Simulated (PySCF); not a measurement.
Molecule: `CCPCC`, C$_{4}$H$_{11}$P.

Geometry:
```json
{"atom": "C1", "x (Å)": "2.608", "y (Å)": "0.242", "z (Å)": "-0.435"}
{"atom": "C2", "x (Å)": "1.264", "y (Å)": "-0.470", "z (Å)": "-0.383"}
{"atom": "P3", "x (Å)": "0.037", "y (Å)": "0.410", "z (Å)": "0.708"}
{"atom": "C4", "x (Å)": "-1.522", "y (Å)": "-0.497", "z (Å)": "0.247"}
{"atom": "C5", "x (Å)": "-2.771", "y (Å)": "0.178", "z (Å)": "0.796"}
{"atom": "H6", "x (Å)": "3.031", "y (Å)": "0.376", "z (Å)": "0.572"}
{"atom": "H7", "x (Å)": "3.338", "y (Å)": "-0.327", "z (Å)": "-1.032"}
{"atom": "H8", "x (Å)": "2.516", "y (Å)": "1.241", "z (Å)": "-0.890"}
{"atom": "H9", "x (Å)": "0.850", "y (Å)": "-0.603", "z (Å)": "-1.396"}
{"atom": "H10", "x (Å)": "1.388", "y (Å)": "-1.480", "z (Å)": "0.043"}
{"atom": "H11", "x (Å)": "-0.166", "y (Å)": "1.543", "z (Å)": "-0.143"}
{"atom": "H12", "x (Å)": "-1.425", "y (Å)": "-1.513", "z (Å)": "0.667"}
{"atom": "H13", "x (Å)": "-1.588", "y (Å)": "-0.615", "z (Å)": "-0.848"}
{"atom": "H14", "x (Å)": "-2.723", "y (Å)": "0.281", "z (Å)": "1.891"}
{"atom": "H15", "x (Å)": "-2.899", "y (Å)": "1.188", "z (Å)": "0.375"}
{"atom": "H16", "x (Å)": "-3.676", "y (Å)": "-0.399", "z (Å)": "0.552"}
```

Geometry PBE0-D3(BJ)/def2-SVP throughout; GIAO in PySCF 2.14.0 with density-fitted response routines, gas phase, one conformer, non-relativistic; equivalent atoms averaged; functional PBE0.

(1) How do the shifts δ (against TMS, H3PO4 at the same level) depend on the basis set? (ppm; last column core-seconds on 1 thread of an Arm Neoverse V2, shared host)

(2) Which nucleus moves most, in ppm?

(3) Taking the largest basis, def2-TZVP (227 functions), as the yardstick, rank the others by their worst heavy-atom deviation.

## Answers

(1) 
```csv
basis set,functions,C2/C4,C1/C5,P3,H11,H6/H7/H8/H14/H15/H16,H9/H10/H12/H13,core-s
STO-3G,40,21.2,19.4,-35.4,0.83,0.70,0.49,2.8
6-31G,71,19.6,14.2,-109.9,2.81,1.30,1.59,5.5
6-31G*,96,19.3,13.3,-63.4,3.28,1.17,1.53,7.1
def2-SVP,129,19.5,12.5,-68.1,2.79,0.99,1.32,9.4
"6-311+G(2d,p)",209,21.8,12.6,-78.1,3.12,1.11,1.60,19
def2-TZVP,227,22.1,13.3,-77.0,3.11,1.12,1.56,23
```

(2) P3 (phosphorus bonded to 2 C, H): from -109.9 ppm with 6-31G to -35.4 ppm with STO-3G. The smallest spread is 0.60 ppm, at H6/H7/H8/H14/H15/H16. Proton shifts span only some 12 ppm, so a few tenths of a ppm matter as much there as several ppm in carbon.

(3) 6-311+G(2d,p) 1.1 ppm (209 functions), def2-SVP 8.9 ppm (129 functions), 6-31G* 13.6 ppm (96 functions), 6-31G 32.8 ppm (71 functions), STO-3G 41.6 ppm (40 functions).

A small basis that lands close on one nucleus may do so by chance; judge by the trend and by all nuclei.
